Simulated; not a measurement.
Born–Oppenheimer molecular dynamics of H₄OSi (6 atoms, charge 0, multiplicity 1). It starts at the highest image of a converged band. Of that band: Neighbouring images differ by up to 1.3 eV, so the band resolves the path poorly. A vibrational analysis at the climbing image gives one clearly imaginary mode, 1319i cm⁻¹: a first-order saddle point.

These are results of UKS r2SCAN-D4/def2-SVP, not measurements.

```
ensemble                      : NVE (velocity Verlet)
time step                     : 0.5 fs
steps asked                   : 200
starting velocities drawn for : 300 K
seed                          : 5124
```

First frame:

```xyz
6
Properties=species:S:1:pos:R:3
Si -0.127 -0.243 0.384
H -0.114 0.867 -1.009
O 1.343 -0.690 0.002
H 0.685 0.369 -0.900
H -1.347 -1.035 0.053
H -0.441 0.731 1.470
```

(1) What does the run give?

(2) What happens to the structure?

(3) How do temperature and energy run in time?

## Answers

(1) All steps were run.

* steps done: 200
* time covered: 100 fs
* mean temperature over the second half: 1410 K
* spread of the potential energy over the second half: 8.6 meV per atom
* mean potential energy of the second half above the start: -95.6 meV per atom

The conserved energy stayed within 0.12 meV per atom of its start (net change -0.011 meV per atom), so the integration is sound. The system heated up, since it started high on the potential surface and ran downhill. A run of 0.1 ps of so small a system gives no equilibrium averages. The orbitals stay closed-shell, which can raise the energy where a bond breaks towards radicals; this wasn't checked here.

(2) The step under study would form H2–H4 and break Si1–H2, O3–H4. These pairs go: H2–H4 0.95 → 0.76 Å, Si1–H2 1.78 → 7.76 Å, O3–H4 1.54 → 9.30 Å. In the last frame they stand as after the step (other bonds may differ from the relaxed reactants and products). Also parted: Si1–H4 1.64 → 8.38 Å. It ends as H2 + H2OSi. Pairs count as bonded within 1.25 times the sum of covalent radii (0.12 Å more for H–H). Another seed would give other details.

(3) 
```csv
time (fs),T (K),potential energy less start (eV),conserved less start (meV/atom)
0.0,300,0.000,0.00
8.0,196,0.054,0.05
16.0,1081,-0.404,-0.03
24.0,1421,-0.580,0.01
32.0,1509,-0.625,0.04
40.0,1434,-0.586,0.04
48.0,1395,-0.566,0.08
56.0,1471,-0.605,0.05
64.0,1228,-0.479,0.11
72.0,1523,-0.632,0.06
80.0,1278,-0.505,0.10
88.0,1387,-0.561,0.06
96.0,1420,-0.579,0.06
```

Run time: 4.6 min on 2 threads of Arm Neoverse V1, on a shared host, peak memory 0.14 GiB.
